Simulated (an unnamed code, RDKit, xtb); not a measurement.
Molecule: phosphine, PH₃, charge 0, multiplicity 1. SMILES: P

Atoms: P1, H2, H3, H4. Bonds: P1-H2, P1-H3, P1-H4.

Optimised bond lengths (Å) and angles (degrees) at several levels: GFN-FF with xtb; MMFF94 with RDKit; UFF with RDKit; GFN2-xTB with xtb; PBE/def2-TZVP with the unnamed code.

```json
[
 {"coordinate": "P1-H2", "GFN-FF": "1.381", "MMFF94": "1.415", "UFF": "1.453", "GFN2-xTB": "1.387", "PBE/def2-TZVP": "1.431"},
 {"coordinate": "H2-P1-H3", "GFN-FF": "81.0", "MMFF94": "94.5", "UFF": "93.8", "GFN2-xTB": "92.3", "PBE/def2-TZVP": "92.3"}
]
```
